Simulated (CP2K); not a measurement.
**PBE0/TZV2P-MOLOPT-PBE0-GTH (core potential) run of CH3NS (thioformamide)**

Aim: the energy change on altering one bond length of CH3NS (thioformamide) at PBE0/TZV2P-MOLOPT-PBE0-GTH (core potential), from 2 runs. 

Program for the calculation: CP2K 2026.2.

3 further runs of the same task are left out: 1 that didn't finish, 2 set aside as unsound or not needed.

**1. The molecule**

CH3NS has 6 atoms, charge 0, and is taken as a singlet. SMILES: `NC=S`. Geometry: relaxed at PBE0-D4/def2-TZVP. This is one conformer, not always the lowest.

Bond lengths: N1–C2 1.334 Å, C2–S3 1.630 Å, N1–H4 1.007 Å, N1–H5 1.005 Å, C2–H6 1.092 Å. Angles: N1–C2–S3 126.0°, N1–C2–H6 112.7°, S3–C2–H6 121.3°, C2–N1–H4 119.2°, C2–N1–H5 121.6°, H4–N1–H5 119.2°.

**2. A single-point energy at PBE0/TZV2P-MOLOPT-PBE0-GTH (core potential)**

Input file calc.inp:

```
&GLOBAL
    PROJECT calc
    RUN_TYPE ENERGY
    PRINT_LEVEL MEDIUM
&END
&FORCE_EVAL
    METHOD QUICKSTEP
    &DFT
        BASIS_SET_FILE_NAME BASIS_MOLOPT_UZH
        BASIS_SET_FILE_NAME BASIS_ADMM_UZH
        POTENTIAL_FILE_NAME POTENTIAL_UZH
        # Quickstep
        &QS
            METHOD GPW
            EPS_DEFAULT 1.0E-10
        &END
        &MGRID
            CUTOFF 400
            REL_CUTOFF 50
            NGRIDS 4
        &END
        &POISSON
            PERIODIC NONE
            POISSON_SOLVER MULTIPOLE
        &END
        # self-consistent field
        &SCF
            SCF_GUESS ATOMIC
            EPS_SCF 1.0E-06
            MAX_SCF 150
            ADDED_MOS 5
            &DIAGONALIZATION
                ALGORITHM STANDARD
            &END
            &MIXING
                METHOD DIRECT_P_MIXING
                ALPHA 0.4
            &END
        &END
        # functional
        &XC
            &XC_FUNCTIONAL
                &PBE
                    SCALE_X 0.75
                    SCALE_C 1.0
                &END
            &END
            # exact exchange
            &HF
                FRACTION 0.25
                &SCREENING
                    EPS_SCHWARZ 1.0E-09
                &END
                &MEMORY
                    MAX_MEMORY 1050
                &END
            &END
        &END
        &AUXILIARY_DENSITY_MATRIX_METHOD
            ADMM_TYPE ADMMS
            EXCH_CORRECTION_FUNC PBEX
        &END
        # extra output
        &PRINT
            &MOMENTS
                PERIODIC F
                REFERENCE COM
                MAX_MOMENT 1
            &END
            &MO ON
                ENERGIES T
                OCCUPATION_NUMBERS T
                NDIGITS 6
                &EACH
                    QS_SCF 0
                &END
                ADD_LAST NUMERIC
            &END
            &HIRSHFELD OFF
            &END
        &END
    &END
    &SUBSYS
        &CELL
            ABC 9.8 9.2 8.3
            PERIODIC NONE
        &END
        &COORD
            SCALED T
            N    0.41826071   0.48535109   0.45001807
            C    0.53554745   0.50595870   0.52840120
            S    0.64333622   0.37970652   0.58120120
            H    0.39074541   0.38367935   0.41879880
            H    0.35666378   0.56875978   0.42131084
            H    0.55458214   0.62029348   0.55583494
        &END
        &KIND N
            BASIS_SET ORB TZV2P-MOLOPT-PBE0-GTH-q5
            BASIS_SET AUX_FIT admm-tzp-q5
            POTENTIAL GTH-PBE0-q5
        &END
        &KIND C
            BASIS_SET ORB TZV2P-MOLOPT-PBE0-GTH-q4
            BASIS_SET AUX_FIT admm-tzp-q4
            POTENTIAL GTH-PBE0-q4
        &END
        &KIND S
            BASIS_SET ORB TZV2P-MOLOPT-PBE0-GTH-q6
            BASIS_SET AUX_FIT admm-tzp-q6
            POTENTIAL GTH-PBE0-q6
        &END
        &KIND H
            BASIS_SET ORB TZV2P-MOLOPT-PBE0-GTH-q1
            BASIS_SET AUX_FIT admm-tzp-q1
            POTENTIAL GTH-PBE0-q1
        &END
    &END
&END
```

On the command line:

```sh
$ OMP_NUM_THREADS=1 cp2k.psmp -i calc.inp -o calc.out
```

The program printed:

```text
CP2K| version string:                                       CP2K version 2026.2
[...]
 GLOBAL| Method name                                                        CP2K
[...]
 GLOBAL| Run type                                                         ENERGY
[...]
 DFT| Spin restricted Kohn-Sham (RKS) calculation                            RKS
 DFT| Multiplicity                                                             1
[...]
 DFT| Charge                                                                   0
[...]
 FUNCTIONAL| PBE:
 QS| Method:                                                                 GPW
[...]
 QS| Density cutoff [a.u.]:                                                200.0
[...]
 QS| Relative density cutoff [a.u.]:                                        25.0
[...]
                             - Atoms:                                          6
[...]
                             - Spherical basis functions:                    129
[...]
 Number of electrons:                                                         18
[...]
     1 P_Mix/Diag. 0.40E+00    2.5     1.70839638       -24.9536976041 -2.50E+01
[...]
    16 DIIS/Diag.  0.42E-06    1.4     0.00000030       -27.6231186075 -9.81E-13
  *** SCF run converged in    16 steps ***
[...]
  Overlap energy of the core charge distribution:               0.00000078658838
  Self energy of the core charge distribution:                -66.25696033221622
  Core Hamiltonian energy:                                     18.33051035889576
  Hartree energy:                                              27.87373043853114
  Exchange-correlation energy:                                 -5.84143007104777
  Hartree-Fock Exchange energy:                                -1.72896978826570
  Total energy:                                               -27.62311860751440
[...]
                     Mulliken Population Analysis
 #  Atom  Element  Kind  Atomic population                           Net charge
       1     N        1          4.969826                              0.030174
       2     C        2          3.886960                              0.113040
       3     S        3          6.411712                             -0.411712
       4     H        4          0.889443                              0.110557
       5     H        4          0.903113                              0.096887
       6     H        4          0.938946                              0.061054
 # Total charge                             18.000000                  0.000000
[...]
  Dipole moment [Debye]
    X= -0.3548005E+01 Y=  0.1982229E+01 Z= -0.1714122E+01  Total=      4.4108712
 ENERGY| Total FORCE_EVAL ( QS ) energy [hartree]            -27.623118607514396
[...]
```

Wall time 25 s (1 thread of Arm Neoverse V2, shared host); peak memory 0.75 GiB.

**3. The distorted shape, same level**

Input file run.inp:

```
&force_eval
  method Quickstep
  &dft
    basis_set_file_name BASIS_MOLOPT_UZH
    basis_set_file_name BASIS_ADMM_UZH
    potential_file_name POTENTIAL_UZH
    # Quickstep
    &qs
      method GPW
      eps_default 1.0E-10
    &end qs
    &mgrid
      cutoff 400
      rel_cutoff 50
      ngrids 4
    &end mgrid
    # cluster boundary conditions
    &poisson
      periodic NONE
      poisson_solver MULTIPOLE
    &end poisson
    # SCF settings
    &scf
      scf_guess ATOMIC
      eps_scf 1.0E-06
      max_scf 150
      added_mos 5
      &diagonalization
        algorithm STANDARD
      &end diagonalization
      &mixing
        method DIRECT_P_MIXING
        alpha 0.4
      &end mixing
    &end scf
    # exchange and correlation
    &xc
      &xc_functional
        &pbe
          scale_x 0.75
          scale_c 1.0
        &end pbe
      &end xc_functional
      &hf
        fraction 0.25
        &screening
          eps_schwarz 1.0E-09
        &end screening
        &memory
          max_memory 1050
        &end memory
      &end hf
    &end xc
    &auxiliary_density_matrix_method
      admm_type ADMMS
      exch_correction_func PBEX
    &end auxiliary_density_matrix_method
    # extra output
    &print
      &moments
        periodic F
        reference COM
        max_moment 1
      &end moments
      &mo ON
        energies T
        occupation_numbers T
        ndigits 6
        &each
          qs_scf 0
        &end each
        add_last NUMERIC
      &end mo
      &hirshfeld OFF
      &end hirshfeld
    &end print
  &end dft
  # atoms, cell and kinds
  &subsys
    # box in angstrom
    &cell
      abc 10.4 9.3 8.7
      periodic NONE
    &end cell
    &coord
      SCALED T
      N    0.39534813   0.47844737   0.43362241
      C    0.56112495   0.50902575   0.54578908
      S    0.66269514   0.38413113   0.59616149
      H    0.36942024   0.37786887   0.40383851
      H    0.33730486   0.56095919   0.40623506
      H    0.57906149   0.62213113   0.57196149
    &end coord
    &kind N
      basis_set ORB TZV2P-MOLOPT-PBE0-GTH-q5
      basis_set AUX_FIT admm-tzp-q5
      potential GTH-PBE0-q5
    &end kind
    &kind C
      basis_set ORB TZV2P-MOLOPT-PBE0-GTH-q4
      basis_set AUX_FIT admm-tzp-q4
      potential GTH-PBE0-q4
    &end kind
    &kind S
      basis_set ORB TZV2P-MOLOPT-PBE0-GTH-q6
      basis_set AUX_FIT admm-tzp-q6
      potential GTH-PBE0-q6
    &end kind
    &kind H
      basis_set ORB TZV2P-MOLOPT-PBE0-GTH-q1
      basis_set AUX_FIT admm-tzp-q1
      potential GTH-PBE0-q1
    &end kind
  &end subsys
&end force_eval

&global
  project_name run
  run_type ENERGY
  print_level MEDIUM
&end global
```

On the command line:

```sh
$ OMP_NUM_THREADS=1 cp2k.psmp -i run.inp -o run.out
```

The program printed:

```text
CP2K| version string:                                       CP2K version 2026.2
[...]
 GLOBAL| Method name                                                        CP2K
[...]
 GLOBAL| Run type                                                         ENERGY
[...]
 DFT| Spin restricted Kohn-Sham (RKS) calculation                            RKS
 DFT| Multiplicity                                                             1
[...]
 DFT| Charge                                                                   0
[...]
 FUNCTIONAL| PBE:
 QS| Method:                                                                 GPW
[...]
 QS| Density cutoff [a.u.]:                                                200.0
[...]
 QS| Relative density cutoff [a.u.]:                                        25.0
[...]
                             - Atoms:                                          6
[...]
                             - Spherical basis functions:                    129
[...]
 Number of electrons:                                                         18
[...]
     1 P_Mix/Diag. 0.40E+00    2.6     1.23829613       -25.3801259070 -2.54E+01
[...]
    18 DIIS/Diag.  0.11E-05    1.6     0.00000091       -27.4960539217 -6.11E-13
  *** SCF run converged in    18 steps ***
[...]
  Overlap energy of the core charge distribution:               0.00000068566616
  Self energy of the core charge distribution:                -66.25696033221622
  Core Hamiltonian energy:                                     17.68649696941770
  Hartree energy:                                              28.40938845138201
  Exchange-correlation energy:                                 -5.67170849917463
  Hartree-Fock Exchange energy:                                -1.66327119673358
  Total energy:                                               -27.49605392165855
[...]
                     Mulliken Population Analysis
 #  Atom  Element  Kind  Atomic population                           Net charge
       1     N        1          5.363606                             -0.363606
       2     C        2          3.855775                              0.144225
       3     S        3          6.126590                             -0.126590
       4     H        4          0.887194                              0.112806
       5     H        4          0.892811                              0.107189
       6     H        4          0.874024                              0.125976
 # Total charge                             18.000000                 -0.000000
[...]
  Dipole moment [Debye]
    X= -0.3229093E+00 Y=  0.1047492E+01 Z= -0.4469895E-01  Total=      1.0970446
 ENERGY| Total FORCE_EVAL ( QS ) energy [hartree]            -27.496053921658554
[...]
```

It took 31 s on 1 thread of Arm Neoverse V2, shared host; peak memory 0.81 GiB.

**4. Summary of results**

At PBE0/TZV2P-MOLOPT-PBE0-GTH (core potential):

| quantity | value |
| --- | --- |
| first shape: total energy | -27.62312 Eh |
| first shape: dipole moment | 4.41 D |
| first shape: HOMO energy | -6.16 eV |
| first shape: LUMO energy | -0.90 eV |
| first shape: HOMO–LUMO gap | 5.27 eV |
| distorted shape: total energy | -27.49605 Eh |
| distorted shape: dipole moment | 1.10 D |
| distorted shape: HOMO energy | -6.65 eV |
| distorted shape: LUMO energy | -2.57 eV |
| distorted shape: HOMO–LUMO gap | 4.08 eV |
| energy change with the N1–C2 bond stretched from 1.334 to 2.001 Å | 3.458 eV |

With the N1–C2 bond stretched from 1.334 to 2.001 Å the energy rises by 3.46 eV (334 kJ/mol).
